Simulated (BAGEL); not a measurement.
# BNH3F (SMILES NBF): RI-MP2/def2-TZVP (density fitting with qzvpp-jkfit)

What is the energy change on altering one bond length of BNH3F at RI-MP2/def2-TZVP (density fitting with qzvpp-jkfit)? 

The calculation is run with BAGEL 1.2.2.

### 1 The molecule

BNH3F has 6 atoms, charge 0, and is taken as a singlet. As SMILES, `NBF`. The shape is that of a PBE0-D4/def2-TZVP optimisation.

Bond lengths: N1–B2 1.389 Å, B2–F3 1.337 Å, N1–H4 1.004 Å, N1–H5 1.006 Å, B2–H6 1.196 Å. Angles: N1–B2–F3 119.2°, N1–B2–H6 121.8°, F3–B2–H6 119.0°, B2–N1–H4 122.4°, B2–N1–H5 122.9°, H4–N1–H5 114.6°.

### 2 A single-point energy at RI-MP2/def2-TZVP (density fitting with qzvpp-jkfit)

input.json

```json
{ "bagel" : [

{
  "title" : "molecule",
  "basis" : "def2-tzvp.json",
  "df_basis" : "qzvpp-jkfit",
  "angstrom" : true,
  "geometry" : [
    { "atom" : "N", "xyz" : [      -0.426400,       0.101100,      -0.582100 ] },
    { "atom" : "B", "xyz" : [       0.415700,      -0.151700,       0.493800 ] },
    { "atom" : "F", "xyz" : [       0.446700,       0.710400,       1.515900 ] },
    { "atom" : "H", "xyz" : [      -0.487800,      -0.513300,      -1.373400 ] },
    { "atom" : "H", "xyz" : [      -1.022000,       0.910700,      -0.632200 ] },
    { "atom" : "H", "xyz" : [       1.115700,      -1.121200,       0.531800 ] }
  ]
},

{
  "title" : "hf"
},

{
  "title" : "mp2",
  "ncore" : 3
}

]}
```

The basis set def2-TZVP is read from a file made from the Basis Set Exchange's data (not shown).

Started as:

```bash
$ BAGEL_NUM_THREADS=1 BAGEL input.json > input.out
```

The program printed:

```text
* using 1 threads per process

  ===============================================================
  ===============================================================

  *** Geometry ***

  { "atom" : "N", "xyz" : [     -0.805779,      0.191051,     -1.100010 ] },
  { "atom" : "B", "xyz" : [      0.785559,     -0.286671,      0.933147 ] },
  { "atom" : "F", "xyz" : [      0.844141,      1.342461,      2.864636 ] },
  { "atom" : "H", "xyz" : [     -0.921808,     -0.969996,     -2.595350 ] },
  { "atom" : "H", "xyz" : [     -1.931300,      1.720974,     -1.194685 ] },
  { "atom" : "H", "xyz" : [      2.108367,     -2.118761,      1.004956 ] },

  Number of auxiliary basis functions:      283

  Since a DF basis is specified, we compute 2- and 3-index integrals:
    o Being stored without compression. Storage requirement is 0.028 GB

  Number of basis functions:      111
  Number of electrons      :       24

    * METHOD: MOLECULE                             0.11

  *** RHF ***

  === Nuclear Repulsion ===
    65.1806223695

      * DIIS with orbital gradients will be used.

  === RHF iteration (def2-tzvp.json) ===
      0       -180.27826298          0.02493153           0.02
      1       -180.43321870          0.01490256           0.03
      2       -180.50356872          0.00167034           0.03
      3       -180.50479552          0.00052365           0.03
      4       -180.50488999          0.00010893           0.03
      5       -180.50489563          0.00001665           0.03
      6       -180.50489585          0.00000529           0.03
      7       -180.50489587          0.00000152           0.03
      8       -180.50489588          0.00000048           0.03
      9       -180.50489588          0.00000015           0.03
     10       -180.50489588          0.00000006           0.03
     11       -180.50489588          0.00000001           0.03
     12       -180.50489588          0.00000001           0.03
    * SCF iteration converged.

    * Permanent dipole moment:
           (    0.399523,     0.176585,     0.844573) a.u.

    * METHOD: HF                                   0.44

  *** RHF ***

  === Nuclear Repulsion ===
    65.1806223695

      * DIIS with orbital gradients will be used.

  === RHF iteration (def2-tzvp.json) ===
      0       -180.50489588          0.00000000           0.02
    * SCF iteration converged.

    * Permanent dipole moment:
           (    0.399523,     0.176585,     0.844573) a.u.

  === DF-MP2 calculation ===

    * freezing 3 orbitals
    * 3-index integral transformation done
    * assembly done

      MP2 correlation energy:   -0.5562686193      0.03

      MP2 total energy:       -181.0611644950

    * METHOD: MP2                                  0.09

  ===============================================================
```

Run time: 0.8 s. Hardware: 1 thread of Arm Neoverse V1, shared host.

### 3 The distorted shape, same level

job.json

```json
{ "bagel" : [

{
  "title" : "molecule",
  "basis" : "def2-tzvp.json",
  "df_basis" : "qzvpp-jkfit",
  "angstrom" : true,
  "geometry" : [
    { "atom" : "N", "xyz" : [   -0.435699,   -0.157510,   -0.888707 ] },
    { "atom" : "B", "xyz" : [    0.406401,   -0.410310,    0.187193 ] },
    { "atom" : "F", "xyz" : [    0.446700,    0.710400,    1.515900 ] },
    { "atom" : "H", "xyz" : [   -0.497099,   -0.771910,   -1.680007 ] },
    { "atom" : "H", "xyz" : [   -1.031299,    0.652090,   -0.938807 ] },
    { "atom" : "H", "xyz" : [    1.106401,   -1.379810,    0.225193 ] }
  ]
},
{ "title" : "hf" },
{ "title" : "mp2", "ncore" : 3 }

]}
```

The basis set def2-TZVP is read from a file made from the Basis Set Exchange's data (not shown).

Started as:

```bash
$ BAGEL_NUM_THREADS=1 BAGEL job.json > job.out
```

The program printed:

```text
* using 1 threads per process

  ===============================================================
  ===============================================================

  *** Geometry ***

  { "atom" : "N", "xyz" : [     -0.823352,     -0.297651,     -1.679413 ] },
  { "atom" : "B", "xyz" : [      0.767987,     -0.775374,      0.353744 ] },
  { "atom" : "F", "xyz" : [      0.844141,      1.342461,      2.864636 ] },
  { "atom" : "H", "xyz" : [     -0.939381,     -1.458698,     -3.174753 ] },
  { "atom" : "H", "xyz" : [     -1.948873,      1.232272,     -1.774088 ] },
  { "atom" : "H", "xyz" : [      2.090795,     -2.607463,      0.425553 ] },

  Number of auxiliary basis functions:      283

  Since a DF basis is specified, we compute 2- and 3-index integrals:
    o Being stored without compression. Storage requirement is 0.028 GB

  Number of basis functions:      111
  Number of electrons      :       24

    * METHOD: MOLECULE                             0.11

  *** RHF ***

  === Nuclear Repulsion ===
    58.6091313325

      * DIIS with orbital gradients will be used.

  === RHF iteration (def2-tzvp.json) ===
      0       -180.14061704          0.02675802           0.03
      1       -180.29592541          0.01941296           0.03
      2       -180.43292357          0.00249651           0.03
      3       -180.43556750          0.00120175           0.03
      4       -180.43616996          0.00018166           0.03
      5       -180.43619947          0.00005036           0.03
      6       -180.43620241          0.00002055           0.03
      7       -180.43620289          0.00000511           0.03
      8       -180.43620293          0.00000131           0.03
      9       -180.43620293          0.00000052           0.03
     10       -180.43620293          0.00000015           0.03
     11       -180.43620293          0.00000004           0.03
     12       -180.43620293          0.00000002           0.03
     13       -180.43620293          0.00000001           0.03
    * SCF iteration converged.

    * Permanent dipole moment:
           (    0.490511,     0.697359,     1.578801) a.u.

    * METHOD: HF                                   0.47

  *** RHF ***

  === Nuclear Repulsion ===
    58.6091313325

      * DIIS with orbital gradients will be used.

  === RHF iteration (def2-tzvp.json) ===
      0       -180.43620293          0.00000000           0.02
    * SCF iteration converged.

    * Permanent dipole moment:
           (    0.490511,     0.697359,     1.578801) a.u.

  === DF-MP2 calculation ===

    * freezing 3 orbitals
    * 3-index integral transformation done
    * assembly done

      MP2 correlation energy:   -0.5670619645      0.03

      MP2 total energy:       -181.0032648926

    * METHOD: MP2                                  0.09

  ===============================================================
```

Run time: 0.84 s. Hardware: 1 thread of Arm Neoverse V1, shared host.

### 4 What came out

At RI-MP2/def2-TZVP (density fitting with qzvpp-jkfit), 3 core orbitals frozen:

| quantity | value |
| --- | --- |
| first shape: total energy | -181.06116 Eh |
| first shape: correlation energy (3 core orbitals frozen) | -556.3 mEh |
| distorted shape: total energy | -181.00326 Eh |
| distorted shape: correlation energy (3 core orbitals frozen) | -567.1 mEh |
| energy change with the B2–F3 bond stretched from 1.337 to 1.739 Å | 1.576 eV |

**Reading.** With the B2–F3 bond stretched from 1.337 to 1.739 Å the energy rises by 1.58 eV (152 kJ/mol). The first shape isn't relaxed at this level, so the change isn't measured from a minimum.
